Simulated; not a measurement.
Lattice constant a (Å) of 24 elemental metals, computed with PBE (plane waves, PAW) and with r²SCAN+rVV10 (PAW). The set holds measured phases with no doubt noted on the run or the magnetic state but for the caveats below. 19 more of the class have both values but aren't in it, for one of these reasons: built or high-temperature cells, doubts on the run or the magnetic state, unlike cells, values of zero, layered or molecular crystals, cells that aren't cubic. Solids without a value at one level (not run, failed, or a magnetic order lost), or held back for tests, aren't counted.

All rows, in order of the shift (worked out from unrounded values):

```tsv
solid	PBE	r²SCAN+rVV10	shift (%)
fcc Cu	3.629	3.561	-1.88
fcc Ag	4.147	4.076	-1.73
fcc Pb	5.040	4.957	-1.66
fcc Ni	3.519	3.467	-1.49
fcc Au	4.158	4.100	-1.39
fcc Pd	3.943	3.892	-1.30
fcc Al	4.040	3.989	-1.25
fcc Rh	3.830	3.788	-1.11
fcc Pt	3.970	3.927	-1.10
fcc Ir	3.871	3.834	-0.95
bcc V	2.997	2.975	-0.73
bcc W	3.184	3.161	-0.71
bcc Ta	3.319	3.296	-0.70
bcc Mo	3.161	3.144	-0.54
bcc Nb	3.310	3.295	-0.44
bcc Ba	5.021	5.010	-0.23
bcc Cs	6.162	6.169	+0.12
bcc Rb	5.670	5.683	+0.24
bcc Na	4.197	4.208	+0.27
fcc Ca	5.526	5.547	+0.37
bcc K	5.284	5.310	+0.49
fcc Sr	6.030	6.076	+0.76
bcc Fe	2.831	2.857	+0.90
bcc Li	3.435	3.475	+1.18
```

The shift from PBE to r²SCAN+rVV10 has a median of -0.70 %, and eight in ten lie between -1.61 % and +0.68 %; r²SCAN+rVV10 is the larger in 8 of 24.

The program's runs of these crystals have no spin polarisation, but for bcc Fe, fcc Ni. A magnetic state wasn't tried for fcc Pd, bcc V, fcc Pt, fcc Rh with meta-GGA or hybrid levels, which favour moments.

Density-functional runs with spin start from parallel moments for bcc Fe, parallel moments for fcc Ni.

Spin–orbit coupling is left out, also for the solids with elements from indium on (bcc Ta, fcc Pt, bcc Ba, bcc W, fcc Ir, bcc Cs, fcc Pb, fcc Au); its size isn't shown.

The program's density-functional and Hartree–Fock values are scalar-relativistic unless marked +SOC, with PAW data made under PBE.
